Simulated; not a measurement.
Input (r2SCANh/def2-TZVPD):

Input:
```yaml
crystal:
  periodic: [false, false, false]
  atoms:
    - {symbol: C, position_ang: [-0.15695778, 0.14380206, -0.00182283]}
    - {symbol: O, position_ang: [0.16307591, 1.35350479, 0.03373055]}
    - {symbol: O, position_ang: [-1.29844570, -0.37101053, -0.03666319]}
    - {symbol: C, position_ang: [1.02325564, -0.88112702, 0.00259799]}
    - {symbol: H, position_ang: [1.99411815, -0.38119220, -0.01032534]}
    - {symbol: H, position_ang: [0.95217891, -1.51222557, 0.89410494]}
    - {symbol: H, position_ang: [0.93887411, -1.54258662, -0.86496950]}
basis:
  gaussian:
    orbitals: def2-TZVPD
hamiltonian:
  xc: {name: r2SCANh}
total_charge: -1
output: {forces: true}
```

End of the output:

```
WARN dft: RAYON_NUM_THREADS=4 ignored (pool sized by the plan → 4); use --threads N
Functional definition: r2SCANh
integrals: 0.07 GiB planned
869 factors; their error is unknown
mean field: 0.81 GiB planned
mean field evaluation 1: about -6213.9938 eV, gradient 4.3e1 eV
mean field evaluation 2: about -6210.3954 eV, gradient 6.2e1 eV
mean field evaluation 4: about -6217.4519 eV, gradient 2.0e0 eV
mean field evaluation 8: about -6217.4643 eV, gradient 1.4e-1 eV
mean field evaluation 16: about -6217.4546 eV, gradient 2.9e-4 eV
mean field -6217.45457297 eV, -228.4872412147 hartree, gradient 4.4e-5 eV, S^2 0.000000; 0 other end points of the search recorded, 0 dependent functions left out
the calculation of the forces begins
reference -6217.45458807 eV, -228.4872417693 hartree; 16, 16 occupied and 165, 165 virtual orbitals, 869 factors
Total energy: -6217.45458807 eV, -228.4872417693 hartree
Atom 0 at    -0.156958     0.143802    -0.001823 Å, force     0.057110    -0.065323     0.005300 eV/Å
Atom 1 at     0.163076     1.353505     0.033731 Å, force    -0.073490    -0.159812    -0.006252 eV/Å
Atom 2 at    -1.298446    -0.371011    -0.036663 Å, force     0.160121     0.098223     0.004484 eV/Å
Atom 3 at     1.023256    -0.881127     0.002598 Å, force    -0.089379     0.088591    -0.004573 eV/Å
Atom 4 at     1.994118    -0.381192    -0.010325 Å, force    -0.030707    -0.007295     0.001548 eV/Å
Atom 5 at     0.952179    -1.512226     0.894105 Å, force    -0.012649     0.023839    -0.031194 eV/Å
Atom 6 at     0.938874    -1.542587    -0.864969 Å, force    -0.011006     0.021777     0.030687 eV/Å
Dipole moment:     0.562728    -0.482593     0.001660 e Å
```
